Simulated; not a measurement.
**C2H6O ··· C2H6S**

The pair of C2H6O (SMILES CCO, atoms 1–9) and C2H6S (SMILES CSC, atoms 10–18), both closed shells, in one local arrangement (a lower one may exist), relaxed at PBE0-D4/def2-TZVP:

C1  (0.287, -0.093, -2.890)
C2  (-0.553, 0.709, -1.919)
O3  (-0.961, -0.043, -0.799)
H4  (0.552, 0.507, -3.765)
H5  (-0.258, -0.977, -3.228)
H6  (1.216, -0.426, -2.418)
H7  (-1.471, 1.049, -2.406)
H8  (-0.005, 1.610, -1.606)
H9  (-0.165, -0.311, -0.311)
C10  (0.590, 1.072, 2.064)
S11  (1.134, -0.577, 1.600)
C12  (-0.258, -1.532, 2.218)
H13  (-0.358, 1.312, 1.581)
H14  (1.353, 1.771, 1.721)
H15  (0.495, 1.158, 3.148)
H16  (-1.185, -1.224, 1.730)
H17  (-0.062, -2.578, 1.981)
H18  (-0.349, -1.425, 3.300)
(Å)

Basis: def2-TZVPPD, with def2-QZVPPD for the basis limit; cores frozen in the correlated methods. B3LYP uses VWN-RPA correlation. Extrapolation: Hartree–Fock as exp(−7.88 √X), correlation as X^−2.97. Interaction energies count from these two fragments, frozen as in the pair, with the counterpoise correction; negative means bound.

Q: What is the interaction energy by CCSD(T) at an estimated basis limit (MP2 extrapolated from triple and quadruple zeta, plus CCSD(T) − MP2 in triple zeta)? (Judge from chemistry; the value comes from the calculation.)

A: Computed: -24.0 kJ/mol. Hartree–Fock alone gives -5.3 kJ/mol at the basis limit. It counts from the two fragments frozen as in the pair.

The same quantity by other methods in triple zeta, and each one's difference from that estimate:
```csv
method,E_int (kJ/mol),difference
PBE-D4,-27.4,-3.4
revPBE-D4,-25.4,-1.4
BLYP-D4,-24.8,-0.9
r2SCAN-D4,-26.5,-2.6
B97M-V,-23.5,0.5
PBE0-D4,-26.1,-2.1
B3LYP-D4,-24.9,-1.0
HSE06-D4,-25.9,-1.9
wB97X-V,-23.9,0.1
wB97M-V,-23.7,0.3
B2PLYP,-17.6,6.4
HF,-5.4,18.6
MP2,-23.3,0.7
CCSD,-18.8,5.2
CCSD(T),-21.8,2.2
```
Differences are method less estimate.

Q: Which atoms make the shortest contact between the fragments?

A: H9 and S11, 2.33 Å apart.

Basis-set superposition shift (counterpoise-corrected less uncorrected): CCSD(T) 4.3; MP2 4.2; HF 0.4; PBE0-D4 0.5; wB97M-V 0.6 kJ/mol.

The T1 diagnostic stays at or below 0.010.

For scale, one of the runs: CCSD(T)/def2-TZVPPD, 443 basis functions, launched by `dft run in.yaml --threads 2 --pin off --events-out ev --progress --plain --max-ram 22528MiB --backend cuda --devices 0, --max-vram 18GiB`. The run took 22 s on 2 CPU threads of an AMD EPYC 7R13 and a share of one NVIDIA H100 (shared host), with 2.1 GiB of host memory at its peak.
